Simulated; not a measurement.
**Rock-salt MgSe**

Calculation: Hartree–Fock (PAW).

Settings: plane-wave cutoff 520 eV, 8×8×8 k mesh, scalar-relativistic PAW data made under PBE.

Cell (relaxed at this level):

Space group Fm-3m (No. 225); a = 5.5721 Å, b = 5.5721 Å, c = 5.5721 Å, α = 90.00°, β = 90.00°, γ = 90.00°

```json
[
 {"atom": "Mg", "site": "4a", "symmetry": "m-3m", "x": "0.0000", "y": "0.0000", "z": "0.0000"},
 {"atom": "Se", "site": "4b", "symmetry": "m-3m", "x": "0.5000", "y": "0.5000", "z": "0.5000"}
]
```
(The calculation used a cell of 2 atoms; values per cell refer to that cell.)

```yaml
elastic constant C11: 104 GPa
elastic constant C12: 42.4 GPa
elastic constant C44: 53.0 GPa
Voigt–Reuss–Hill bulk modulus: 63.0 GPa
Voigt–Reuss–Hill shear modulus (Hill average): 42.7 GPa
young_modulus: 105 GPa
poisson_ratio: 0.223
```

Elastic constants are with the ions relaxed.

Computed values are for the static lattice.

The result took roughly 50 core-minutes.

The program is an electronic-structure code.
